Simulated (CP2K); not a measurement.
# PM6 run of B2H4Cl− (SMILES B[BH2-]Cl)

Aim: the energy difference between two shapes of B2H4Cl− at PM6, from 2 runs. 

The results are computed with CP2K 2026.2.

2 further runs of the same task are left out: 2 set aside as unsound or not needed.

### 1 The molecule

The species is B2H4Cl− (7 atoms), meant as a singlet with charge -1. SMILES: `B[BH2-]Cl`. Geometry: relaxed at GFN2-xTB.

Bond lengths: B1–B2 1.668 Å, B2–Cl3 1.942 Å, B1–H4 1.187 Å, B1–H5 1.193 Å, B2–H6 1.214 Å, B2–H7 1.214 Å. Angles: B1–B2–Cl3 113.1°, B1–B2–H6 113.6°, B1–B2–H7 113.5°, Cl3–B2–H6 103.6°, Cl3–B2–H7 103.7°, B2–B1–H4 127.5°, B2–B1–H5 119.9°, H6–B2–H7 108.4°, H4–B1–H5 112.6°.

### 2 Energy and gradient at PM6

molecule.xyz reads:

```xyz
7

B     -0.832540    -0.102690    -0.575030
B      0.541540     0.210460     0.317780
Cl     1.136380    -1.313640     1.363130
H     -1.443690    -1.119080    -0.629330
H     -1.303990     0.752440    -1.259920
H      0.393860     1.085900     1.146030
H      1.508450     0.486610    -0.362670
```

molecule.inp reads:

```
&FORCE_EVAL
    METHOD Quickstep
    &DFT
        CHARGE -1
        MULTIPLICITY 1
        &QS
            METHOD PM6
            EPS_DEFAULT 1.0E-10
            &SE
                &COULOMB
                    CUTOFF [angstrom] 50
                    RC_RANGE [angstrom] 0
                &END COULOMB
                &EXCHANGE
                    CUTOFF [angstrom] 50
                    RC_RANGE [angstrom] 0
                &END EXCHANGE
            &END SE
        &END QS
        # no periodic images
        &POISSON
            PERIODIC NONE
            POISSON_SOLVER ANALYTIC
        &END POISSON
        # SCF settings
        &SCF
            SCF_GUESS ATOMIC
            EPS_SCF 1.0E-06
            MAX_SCF 100
            ADDED_MOS 8
            &DIAGONALIZATION
                ALGORITHM STANDARD
            &END DIAGONALIZATION
            &MIXING
                METHOD DIRECT_P_MIXING
                ALPHA 0.4
            &END MIXING
        &END SCF
        # extra output
        &PRINT
            &MOMENTS
                PERIODIC F
                REFERENCE COM
                MAX_MOMENT 1
            &END MOMENTS
            &MO ON
                ENERGIES T
                OCCUPATION_NUMBERS T
                NDIGITS 6
                &EACH
                    QS_SCF 0
                &END EACH
                ADD_LAST NUMERIC
            &END MO
            &HIRSHFELD OFF
            &END HIRSHFELD
        &END PRINT
    &END DFT
    # structure
    &SUBSYS
        # box in angstrom
        &CELL
            ABC [angstrom] 13 12.4 12.6
            PERIODIC NONE
        &END CELL
        &TOPOLOGY
            COORD_FILE_NAME molecule.xyz
            COORD_FILE_FORMAT XYZ
            &CENTER_COORDINATES
            &END CENTER_COORDINATES
        &END TOPOLOGY
    &END SUBSYS
    # extra output
    &PRINT
        &FORCES ON
        &END FORCES
    &END PRINT
&END FORCE_EVAL

&GLOBAL
    PROJECT_NAME molecule
    RUN_TYPE ENERGY_FORCE
    PRINT_LEVEL MEDIUM
&END GLOBAL
```

Launch:

```sh
$ OMP_NUM_THREADS=1 cp2k.psmp molecule.inp > molecule.out
```

What it wrote, cut to the lines that bear on the results:

```text
CP2K| version string:                                       CP2K version 2026.2
[...]
 GLOBAL| Method name                                                        CP2K
[...]
 GLOBAL| Run type                                                   ENERGY_FORCE
[...]
                             - Atoms:                                          7
[...]
                             - Spherical basis functions:                     21
[...]
 Number of electrons:                                                         18
[...]
     1 P_Mix/Diag. 0.40E+00    0.0     0.70869263       -11.5551702451 -1.16E+01
[...]
    17 DIIS/Diag.  0.10E-06    0.0     0.00000036       -15.4627372865 -2.01E-11
  *** SCF run converged in    17 steps ***
  Core-core repulsion energy [eV]:                            591.87702332704907
  Core Hamiltonian energy [eV]:                              -653.94375324795976
  Two-electron integral energy [eV]:                         -717.39149971190056
  Electronic energy [eV]:                                   -1012.63950310391010
  Total energy [eV]:                                         -420.76247977686097
  Atomic reference energy [eV]:                               419.03414376070270
  Heat of formation [kcal/mol]:                               -39.85637852802607
[...]
 SE_DIPOLE| Moment [Debye]          0.02337428       0.91484822      -0.34373598
 SE_DIPOLE| Derivative [a.u.]       0.00000000       0.00000000       0.00000000
 ENERGY| Total FORCE_EVAL ( QS ) energy [hartree]            -15.462737286530485
 FORCES| Atomic forces [hartree/bohr]
 FORCES|   Atom     x               y               z               |f|
 FORCES|      1  1.83862816E-02  5.19881546E-03  1.14615753E-02   2.22811746E-02
 FORCES|      2 -5.19412407E-03  1.43695546E-03 -4.37035420E-03   6.93857058E-03
 FORCES|      3 -6.58876832E-03  5.75529447E-03 -7.17756517E-03   1.13160384E-02
 FORCES|      4  4.63193555E-03 -4.73146222E-04  3.65869829E-03   5.92155110E-03
 FORCES|      5  4.54962438E-03  3.72874455E-04  3.23367586E-03   5.59417348E-03
 FORCES|      6 -4.17359343E-03 -8.15062608E-03 -8.43977052E-03   1.24531648E-02
 FORCES|      7 -1.16113557E-02 -4.14016754E-03  1.63374044E-03   1.24351790E-02
 FORCES| Sum     2.77555756E-17 -1.38777878E-17 -4.16333634E-16
 FORCES| Total atomic force                                       4.17488515E-16
[...]
```

Run time: 0.44 s. Hardware: 1 thread of Arm Neoverse N1, shared host; peak memory 0.14 GiB.

### 3 The distorted shape at the same level

molecule.xyz reads:

```xyz
7

B     -0.878890    -0.134993    -0.570180
B      0.518818     0.218389     0.275321
Cl     1.211019    -1.206355     1.311574
H     -1.404445    -1.155412    -0.636855
H     -1.194783     0.710258    -1.335779
H      0.377190     1.190075     1.128864
H      1.556981     0.458687    -0.406687
```

molecule.inp reads:

```
&GLOBAL
   PROJECT_NAME molecule
   RUN_TYPE ENERGY_FORCE
   PRINT_LEVEL MEDIUM
&END GLOBAL
&FORCE_EVAL
   METHOD QUICKSTEP
   &DFT
      CHARGE -1
      # Quickstep
      &QS
         METHOD PM6
         EPS_DEFAULT 1.0E-10
         &SE
            &COULOMB
               CUTOFF [angstrom] 50
               RC_RANGE [angstrom] 0
            &END COULOMB
            &EXCHANGE
               CUTOFF [angstrom] 50
               RC_RANGE [angstrom] 0
            &END EXCHANGE
         &END SE
      &END QS
      &POISSON
         PERIODIC NONE
         POISSON_SOLVER ANALYTIC
      &END POISSON
      # SCF settings
      &SCF
         SCF_GUESS ATOMIC
         EPS_SCF 1.0E-06
         MAX_SCF 100
         ADDED_MOS 8
         &DIAGONALIZATION
            ALGORITHM STANDARD
         &END DIAGONALIZATION
         &MIXING
            METHOD DIRECT_P_MIXING
            ALPHA 0.4
         &END MIXING
      &END SCF
      # extra output
      &PRINT
         &MOMENTS
            PERIODIC F
            REFERENCE COM
            MAX_MOMENT 1
         &END MOMENTS
         &MO ON
            ENERGIES T
            OCCUPATION_NUMBERS T
            NDIGITS 6
            &EACH
               QS_SCF 0
            &END EACH
            ADD_LAST NUMERIC
         &END MO
         &HIRSHFELD OFF
         &END HIRSHFELD
      &END PRINT
   &END DFT
   # atoms, cell and kinds
   &SUBSYS
      # vacuum box
      &CELL
         ABC 13 12.4 12.6
         PERIODIC NONE
      &END CELL
      &TOPOLOGY
         COORD_FILE_NAME molecule.xyz
         COORD_FILE_FORMAT XYZ
         &CENTER_COORDINATES
         &END CENTER_COORDINATES
      &END TOPOLOGY
   &END SUBSYS
   # extra output
   &PRINT
      &FORCES ON
      &END FORCES
   &END PRINT
&END FORCE_EVAL
```

Launch:

```sh
$ OMP_NUM_THREADS=1 cp2k.psmp -i molecule.inp > molecule.out 2>&1
```

What it wrote, cut to the lines that bear on the results:

```text
CP2K| version string:                                       CP2K version 2026.2
[...]
 GLOBAL| Method name                                                        CP2K
[...]
 GLOBAL| Run type                                                   ENERGY_FORCE
[...]
                             - Atoms:                                          7
[...]
                             - Spherical basis functions:                     21
[...]
 Number of electrons:                                                         18
[...]
     1 P_Mix/Diag. 0.40E+00    0.0     0.70194197       -11.5641827581 -1.16E+01
[...]
    17 DIIS/Diag.  0.85E-07    0.0     0.00000032       -15.4520836046 -2.27E-11
  *** SCF run converged in    17 steps ***
  Core-core repulsion energy [eV]:                            593.92137665486928
  Core Hamiltonian energy [eV]:                              -653.07670940695812
  Two-electron integral energy [eV]:                         -722.63449119001484
  Electronic energy [eV]:                                   -1014.39395500196542
  Total energy [eV]:                                         -420.47257834709626
  Atomic reference energy [eV]:                               419.03414376070270
  Heat of formation [kcal/mol]:                               -33.17109221072636
[...]
 SE_DIPOLE| Moment [Debye]          0.05948346       0.97925355      -0.44279258
 SE_DIPOLE| Derivative [a.u.]       0.00000000       0.00000000       0.00000000
 ENERGY| Total FORCE_EVAL ( QS ) energy [hartree]            -15.452083604553348
 FORCES| Atomic forces [hartree/bohr]
 FORCES|   Atom     x               y               z               |f|
 FORCES|      1  4.78454961E-02  2.02310467E-02  4.96335327E-03   5.21835378E-02
 FORCES|      2  6.47317130E-03  3.67063734E-02  7.90312021E-03   3.81014318E-02
 FORCES|      3 -5.57563765E-03 -6.39919981E-03  3.48911015E-03   9.17667604E-03
 FORCES|      4 -1.03555337E-02 -1.57638592E-02  5.17500220E-03   1.95580414E-02
 FORCES|      5 -4.83146070E-03  2.79981643E-03  2.46190717E-03   6.10270198E-03
 FORCES|      6  5.44969721E-04 -3.51042919E-02 -3.24828850E-02   4.78303890E-02
 FORCES|      7 -3.41010051E-02 -2.46988566E-03  8.49039194E-03   3.52287615E-02
 FORCES| Sum     1.59594560E-16 -2.28983499E-16 -1.66533454E-16
 FORCES| Total atomic force                                       3.25018857E-16
[...]
```

It took 0.42 s on 1 thread of Arm Neoverse N1, shared host; peak memory 0.14 GiB.

### 4 Summary of results

At PM6:

```
                                                  quantity           value
                                 first shape: total energy    -15.46274 Eh
                                  first shape: HOMO energy        -4.08 eV
                                  first shape: LUMO energy         4.79 eV
                                first shape: HOMO–LUMO gap         8.87 eV
    first shape: heat of formation at this unrelaxed shape  -39.9 kcal/mol
                     first shape: largest force on an atom      1.146 eV/Å
                             distorted shape: total energy    -15.45208 Eh
                              distorted shape: HOMO energy        -3.89 eV
                              distorted shape: LUMO energy         4.76 eV
                            distorted shape: HOMO–LUMO gap         8.65 eV
distorted shape: heat of formation at this unrelaxed shape  -33.2 kcal/mol
                 distorted shape: largest force on an atom      2.683 eV/Å
                    energy change with the atoms displaced        0.290 eV
```

What this shows: With the atoms displaced the energy rises by 0.29 eV (28.0 kJ/mol). The first shape isn't relaxed at this level, so the change isn't measured from a minimum. The largest force (first shape) is 1.15 eV/Å: the shape isn't a stationary point for this species at this level.
